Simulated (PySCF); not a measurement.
Reaction energies from total energies, and a rule to test on them.

Theory: PBE0-D3(BJ)/def2-SVP geometry optimisation, gas phase in PySCF 2.14.0. Electronic energies, one conformer each, without zero-point or thermal terms.

| SMILES | formula | E (Eh) |
| --- | --- | --- |
| CCNC | C3H9N | -174.14462 |
| CC(C)(C)O | C4H10O | -233.23647 |
| CCCCS | C4H10S | -556.07608 |
| CCCNC | C4H11N | -213.38461 |
| CCCOC | C4H10O | -233.21404 |
| c1ccsc1 | C4H4S | -552.45514 |
| Brc1ccsc1 | C4H3BrS | -3125.40504 |
| C1CCCCC1 | C6H12 | -235.43651 |
| C=CS(=O)(=O)O | C2H4O3S | -701.56755 |
| CC(=O)C(C)C | C5H10O | -271.27229 |
| CC(C)C(=O)O | C4H8O2 | -307.15132 |
| CCS(=O)(=O)O | C2H6O3S | -702.81004 |
| Cc1ccco1 | C5H6O | -268.84756 |
| OC1CCCC1 | C5H10O | -271.26995 |
| c1ccncc1 | C5H5N | -247.81919 |
| Brc1ccncc1 | C5H4BrN | ? |
| CCCS(=O)(=O)O | C3H8O3S | -742.05021 |
| COc1cccs1 | C5H6OS | -666.76656 |
| O=Cc1ccco1 | C5H4O2 | -342.72292 |
| O=Cc1ccoc1 | C5H4O2 | -342.72081 |
| O=Cc1ccsc1 | C5H4OS | -665.57806 |

Task: The energy of `Brc1ccncc1` is withheld. Estimate it from `Brc1ccsc1` + `c1ccncc1` → `Brc1ccncc1` + `c1ccsc1`, which has the same number of each kind of bond on both sides, and of each kind of atom by element, number of neighbours and number of hydrogens.

Result: If the reaction is taken as thermoneutral, E = -3125.40504 + (-247.81919) − (-552.45514) = -2820.76909 Eh. The computed energy is -2820.77086 Eh, so the reaction energy and the miss are -4.6 kJ/mol.

Task: Give the energies of these reactions in kJ/mol, and sort them by size:
P. `O=Cc1ccoc1` + `CC(C)(C)O` → `Cc1ccco1` + `CC(C)C(=O)O`
Q. `C=CS(=O)(=O)O` + `COc1cccs1` → `CCS(=O)(=O)O` + `O=Cc1ccsc1`
R. `CCS(=O)(=O)O` + `CCCNC` → `CCCS(=O)(=O)O` + `CCNC`
S. `CC(=O)C(C)C` + `OC1CCCC1` → `CC(C)C(=O)O` + `C1CCCCC1`
T. `O=Cc1ccsc1` + `CCCOC` → `O=Cc1ccco1` + `CCCCS`

Result: 
| reaction | ΔE (kJ/mol) | change in the number of bonds of each kind | atoms by number of neighbours and H |
| --- | --- | --- | --- |
| R | -0.5 | none | kept |
| T | -18.1 | C–O (aromatic) +2; C–S (aromatic) -2; C–C +1; C–H -1; C–O -2; C–S +1; S–H +1 | changed |
| P | -109.2 | none | changed |
| S | -119.7 | none | changed |
| Q | -141.8 | C=C -1; C=O +1; C–C +2; C–O -2 | changed |

Task: The closer the two sides match in bonds and atoms, the smaller the reaction energy is said to be. Does that hold in this set, the first reaction included?

Result: 2 reactions keep both: 0.5 to 4.6 kJ/mol, mean 2.5; 2 reactions keep the kinds of bond alone: 109.2 to 119.7 kJ/mol, mean 114.5; 2 reactions keep neither: 18.1 to 141.8 kJ/mol, mean 80.0 (sizes). The means don't follow the rule throughout, and single reactions of different groups overlap. A kind of bond is a pair of elements with a drawn order.

Conformers: `[CH3:1][CH2:2][NH:3][CH3:4]` with C1–C2–N3–C4 180°; `[CH3:1][CH2:2][CH2:3][CH2:4][SH:5]` with C1–C2–C3–C4 180°, C2–C3–C4–S5 -177°, C3–C4–S5–H -64°; `[CH3:1][CH2:2][CH2:3][NH:4][CH3:5]` with C1–C2–C3–N4 -177°, C2–C3–N4–C5 180°; `[CH3:1][CH2:2][CH2:3][O:4][CH3:5]` with C1–C2–C3–O4 180°, C2–C3–O4–C5 180°; `[CH2:1]1[CH2:2][CH2:3][CH2:4][CH2:5][CH2:6]1` with C6–C1–C2–C3 54°, C1–C2–C3–C4 -54°, C2–C3–C4–C5 54°, C3–C4–C5–C6 -54°; `[CH2:1]=[CH:2][S:3](=[O:4])(=[O:5])[OH:6]` with C1–C2–S3–O4 -4°, C2–S3–O6–H 92°; `[CH3:1][C:2](=[O:3])[CH:4]([CH3:5])[CH3:6]` with C1–C2–C4–C5 168°; `[CH3:1][CH:2]([CH3:3])[C:4](=[O:5])[OH:6]` with C1–C2–C4–O5 3°, C2–C4–O6–H 180°; `[CH3:1][CH2:2][S:3](=[O:4])(=[O:5])[OH:6]` with C1–C2–S3–O4 -46°, C2–S3–O6–H 111°; `[OH:1][CH:2]1[CH2:3][CH2:4][CH2:5][CH2:6]1` with H–O1–C2–C3 -171°, O1–C2–C3–C4 77°, C2–C3–C4–C5 24°, C3–C4–C5–C6 2°, C4–C5–C6–C2 -27°; `[CH3:1][CH2:2][CH2:3][S:4](=[O:5])(=[O:6])[OH:7]` with C1–C2–C3–S4 66°, C2–C3–S4–O5 -77°, C3–S4–O7–H -108°; `[CH3:1][O:2][c:3]1[cH:4][cH:5][cH:6][s:7]1` with C1–O2–C3–C4 2°; `[O:1]=[CH:2][c:3]1[cH:4][cH:5][cH:6][o:7]1` with O1–C2–C3–C4 0°; `[O:1]=[CH:2][c:3]1[cH:4][cH:5][o:6][cH:7]1` with O1–C2–C3–C4 0°; `[O:1]=[CH:2][c:3]1[cH:4][cH:5][s:6][cH:7]1` with O1–C2–C3–C4 0°.

Errors of the small basis tend to cancel where the kinds of bond are kept; the other energies can be off by tens of kJ/mol.

Timing: 21 timed runs behind this (PBE0-D3(BJ)/def2-SVP geometry optimisation; inputs of 9 to 18 atoms) needed 16 to 82 s of wall time each (median 34 s), on one thread of Intel Xeon at 2.3 GHz (where recorded). Some hosts were shared with other jobs, which can slow a run.
